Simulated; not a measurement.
# doublet BPH5: levels of theory compared

We compute a comparison of 4 runs (U-wB97M-V/STO-3G, UBHLYP/STO-3G, USVWN5/STO-3G, UBCCD(T)/STO-3G) of doublet BPH5. 

The calculation is run with an electronic-structure code.

1 further run of the same task is left out (set aside as unsound or not needed).

### 1 The system as given

BPH5 has 7 atoms, charge 0, and is taken as a doublet. As SMILES of the parent species, `[BH3-]P`. The coordinates come from a GFN2-xTB relaxation. That shape belongs to the parent species and isn't relaxed for this state.

Bond lengths: B1–P2 1.992 Å, B1–H3 1.212 Å, B1–H4 1.212 Å, B1–H5 1.210 Å, P2–H6 1.385 Å, P2–H7 1.385 Å. Angles: B1–P2–H6 99.5°, B1–P2–H7 99.7°, P2–B1–H3 106.1°, P2–B1–H4 106.1°, P2–B1–H5 108.9°, H6–P2–H7 90.6°, H3–B1–H4 110.9°, H3–B1–H5 112.3°, H4–B1–H5 112.2°.

### 2 A single-point energy at U-wB97M-V/STO-3G (run 1)

Contents of input.yaml:

```yaml
basis:
  gaussian: {orbitals: STO-3G}
crystal:
  periodic: [false, false, false]
  atoms:
    - {symbol: B, position_ang: [-0.506120, -0.519900, -0.363840]}
    - {symbol: P, position_ang: [0.697480, 0.300190, 0.995330]}
    - {symbol: H, position_ang: [-1.584360, -0.644230, 0.174420]}
    - {symbol: H, position_ang: [-0.027360, -1.601150, -0.627340]}
    - {symbol: H, position_ang: [-0.557520, 0.205550, -1.330350]}
    - {symbol: H, position_ang: [0.219110, 1.599520, 0.971100]}
    - {symbol: H, position_ang: [1.758760, 0.660030, 0.180690]}
magnetization: {spin_polarized: true, initial_magnetization: 1}
hamiltonian: {xc: {name: wB97M-V}}
accuracy: high
```

Command:

```sh
$ dft run input.yaml --threads 1 --pin off --max-ram 2610MiB --events-out events.jsonl --progress --plain --runs-dir runs
```

Output:

```text
Warning: RAYON_NUM_THREADS=1 ignored (pool sized by the plan → 1); use --threads N
Functional definition: wB97M-V
  name "wB97M-V"
  parameter omega = 0.3/bohr
  parameter cx = 0.15
  parameter cx01 = 1.007
  parameter cx10 = 0.259
  parameter css00 = 0.443
  parameter css04 = -1.437
  parameter css10 = -4.535
  parameter css20 = -3.390
  parameter css43 = 4.278
  parameter cos00 = 1.000
  parameter cos10 = 1.358
  parameter cos20 = 2.924
  parameter cos21 = -8.812
  parameter cos60 = -1.390
  parameter cos61 = 9.142
  parameter b = 6.0
  parameter c = 0.01
  gx(w, u) = 1 - cx + cx01*u + cx10*w
  gss(w, u) = css00 + css04*u^4 + css10*w + css20*w^2 + css43*w^4*u^3
  gos(w, u) = cos00 + cos10*w + (cos20 + cos21*u)*w^2 + (cos60 + cos61*u)*w^6
  exchange = spin_sum(e_x_unif_sr(omega)*gx(b97_w, b97_u_x)) + cx*exact_x_sr(omega) + exact_x_lr(omega)
  correlation = spin_sum(e_c_pw_mod_same_spin*gss(b97_w, b97_u_same))
      + integral(e_c_pw_mod_opposite_spin*gos(b97_w_opposite, b97_u_opposite)) + vv10(b, c)
332 factors; integrals over basis functions are off by at most 1.1e-8 eV
158 factors; integrals over basis functions are off by at most 1.5e-9 eV
mean field evaluation 1: about -9929.6356 eV, gradient 1.0e1 eV
mean field evaluation 2: about -9930.5436 eV, gradient 3.1e0 eV
mean field evaluation 4: about -9930.6223 eV, gradient 1.8e-1 eV
mean field evaluation 8: about -9930.5663 eV, gradient 1.3e-2 eV
mean field evaluation 16: about -9930.5663 eV, gradient 3.9e-5 eV
mean field -9930.56628230 eV, -364.9415796950 hartree, gradient 2.7e-8 eV, S^2 0.751822; 0 other end points of the search recorded, 0 dependent functions left out
reference -9930.56628493 eV, -364.9415797916 hartree; 13, 12 occupied and 6, 7 virtual orbitals, 332 factors
Total energy: -9930.56628493 eV, -364.9415797916 hartree
```

Wall time 27 s (1 thread of Arm Neoverse V2, shared host); peak memory 0.54 GiB.

### 3 The energy at UBHLYP/STO-3G (run 2)

Edit input.yaml of step 2 so:

```diff
@@ -1,3 +1 @@
-basis:
-  gaussian: {orbitals: STO-3G}
 crystal:
@@ -12,4 +10,10 @@
     - {symbol: H, position_ang: [1.758760, 0.660030, 0.180690]}
-magnetization: {spin_polarized: true, initial_magnetization: 1}
-hamiltonian: {xc: {name: wB97M-V}}
+basis:
+  gaussian:
+    orbitals: STO-3G
+magnetization:
+  spin_polarized: true
+  initial_magnetization: 1
+hamiltonian:
+  xc: {name: BHLYP}
 accuracy: high
```

Command:

```sh
$ dft run input.yaml --threads 1 --pin off --max-ram 2610MiB --events-out events.jsonl --progress --plain --runs-dir runs
```

Output:

```text
Warning: RAYON_NUM_THREADS=1 ignored (pool sized by the plan → 1); use --threads N
Functional definition: BHLYP
  name "BHLYP"
  parameter a = 0.5
  exchange = (1 - a)*b88_x + a*exact_x
  correlation = lyp_c
332 factors; integrals over basis functions are off by at most 1.1e-8 eV
mean field evaluation 1: about -9929.0258 eV, gradient 1.1e1 eV
mean field evaluation 2: about -9929.9683 eV, gradient 4.7e0 eV
mean field evaluation 4: about -9930.1625 eV, gradient 2.3e-1 eV
mean field evaluation 8: about -9930.1498 eV, gradient 1.8e-2 eV
mean field evaluation 16: about -9930.1499 eV, gradient 9.3e-6 eV
mean field -9930.14985822 eV, -364.9262763921 hartree, gradient 4.7e-8 eV, S^2 0.753215; 0 other end points of the search recorded, 0 dependent functions left out
reference -9930.14987684 eV, -364.9262770766 hartree; 13, 12 occupied and 6, 7 virtual orbitals, 332 factors
Total energy: -9930.14987684 eV, -364.9262770766 hartree
```

It took 1.8 s on 1 thread of Arm Neoverse V2, shared host; peak memory 0.13 GiB.

Run 3 isn't shown in full; the table further down has it.

### 4 The energy at UBCCD(T)/STO-3G (run 4)

Contents of job.yaml:

```yaml
crystal:
  periodic: [false, false, false]
  atoms:
    - {symbol: B, position_ang: [-0.506120, -0.519900, -0.363840]}
    - {symbol: P, position_ang: [0.697480, 0.300190, 0.995330]}
    - {symbol: H, position_ang: [-1.584360, -0.644230, 0.174420]}
    - {symbol: H, position_ang: [-0.027360, -1.601150, -0.627340]}
    - {symbol: H, position_ang: [-0.557520, 0.205550, -1.330350]}
    - {symbol: H, position_ang: [0.219110, 1.599520, 0.971100]}
    - {symbol: H, position_ang: [1.758760, 0.660030, 0.180690]}
basis:
  gaussian: {orbitals: STO-3G}
magnetization: {spin_polarized: true, initial_magnetization: 1}
correlation: {method: bccd_t, frozen_orbitals: {B: 1, H: 0, P: 5}}
scf: {omitted_lower_state_checks: [cluster_reference, increment]}
accuracy: high
```

Command:

```sh
$ dft run job.yaml --threads 1 --pin off --max-ram 2610MiB --events-out events.jsonl --progress --plain --runs-dir runs
```

Output:

```text
Warning: RAYON_NUM_THREADS=1 ignored (pool sized by the plan → 1); use --threads N
[... 11 lines left out ...]
6 core orbitals not correlated: weight in the atoms' cores, before any rotation towards them, 1.000 or more for the frozen orbitals, at most 0.000 for the correlated occupied ones
[... 27 lines left out ...]
Total energy: -9910.87743824 eV, -364.2180280214 hartree
Checks for a lower state left out: cluster_reference, increment
```

It took 0.24 s on 1 thread of Arm Neoverse V2, shared host.

### 5 Overview of the runs

```
run             level  frozen core orbitals  energy (Eh)   ⟨S²⟩  wall time
  1  U-wB97M-V/STO-3G                     –  -364.941580  0.752       27 s
  2     UBHLYP/STO-3G                     –  -364.926277  0.753      1.8 s
  3     USVWN5/STO-3G                     –  -363.301549  0.751      1.1 s
  4   UBCCD(T)/STO-3G                     6  -364.218028  0.757     0.24 s
```

### 6 What came out

| quantity | value |
| --- | --- |
| run 4: total energy | -364.21803 Eh |
| run 4: correlation energy (6 core orbitals frozen) | -109.4 mEh |
| run 4: (T) correction | -0.82 mEh |
| run 4: ⟨S²⟩ of the reference determinant | 0.757 |

In words: Totals of different functionals can't be ranked against each other. In runs 1, 2, 3, 4 the basis is minimal, so the values are rough. All runs together took 30 s, the longest 27 s.
